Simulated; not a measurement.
Program: an electronic-structure code.

input.yaml

```yaml
crystal:
  periodic: [false, false, false]
  atoms:
    - { symbol: B, position_ang: [0.103328, -0.426777, 0.268376] }
    - { symbol: "N", position_ang: [0.091742, -0.422426, 1.668525] }
    - { symbol: H, position_ang: [-0.75754, -0.530947, 2.224976] }
    - { symbol: H, position_ang: [0.939011, -0.360041, 2.235985] }
    - { symbol: H, position_ang: [1.166114, -0.325721, -0.312517] }
    - { symbol: H, position_ang: [-0.954589, -0.528173, -0.324367] }
    - { symbol: S, position_ang: [-0.535684, 3.300191, 0.919295] }
    - { symbol: H, position_ang: [-1.736174, 2.94498, 0.38256] }
    - { symbol: H, position_ang: [-0.31541, 2.023113, 1.347966] }
basis:
  gaussian: { orbitals: def2-SVP }
hamiltonian:
  xc: pbe
neb:
  order_check: false
  images: 7
  f_tol: 0.05
  max_iterations: 8
  final_atoms:
    - { symbol: H, position_ang: [0.68547743, 0.84729138, 2.26096043] }
    - { symbol: H, position_ang: [-1.8943636, 2.24519902, 0.27936832] }
    - { symbol: S, position_ang: [-0.54642587, 2.36552645, 0.11173703] }
    - { symbol: H, position_ang: [-0.91825768, -0.25020453, -0.24035033] }
    - { symbol: H, position_ang: [1.0466494, 0.38064759, -0.26103576] }
    - { symbol: H, position_ang: [0.46998943, -0.79010054, 1.95939318] }
    - { symbol: H, position_ang: [-0.8363112, 0.19827033, 2.28972549] }
    - { symbol: "N", position_ang: [0.07354944, 0.15131697, 1.80618421] }
    - { symbol: B, position_ang: [-0.07950935, 0.52625231, 0.20481642] }
  initial_path: idpp
```

Launched with:

```bash
$ dft run input.yaml --threads 1 --pin off --max-ram 2048MiB --backend cpu --events-out ev --progress --plain --runs-dir out
```

What does the program answer?

The input was rejected before any iteration.

```
Error: 6 input errors — fix all and re-run
  1. invalid value for `neb.final_atoms`: atom 0 is H but atom 0 of crystal.atoms is B — the final endpoint must list the same atoms in the same order
  2. invalid value for `neb.final_atoms`: atom 1 is H but atom 1 of crystal.atoms is N — the final endpoint must list the same atoms in the same order
  3. invalid value for `neb.final_atoms`: atom 2 is S but atom 2 of crystal.atoms is H — the final endpoint must list the same atoms in the same order
  4. invalid value for `neb.final_atoms`: atom 6 is H but atom 6 of crystal.atoms is S — the final endpoint must list the same atoms in the same order
  5. invalid value for `neb.final_atoms`: atom 7 is N but atom 7 of crystal.atoms is H — the final endpoint must list the same atoms in the same order
  6. invalid value for `neb.final_atoms`: atom 8 is B but atom 8 of crystal.atoms is H — the final endpoint must list the same atoms in the same order
```

Timing: the PBE/def2-SVP path search behind this (9 atoms in its input) lasted 0.02 s of wall time on one thread of Arm Neoverse V2. The host was shared with other jobs. The program was a development build.
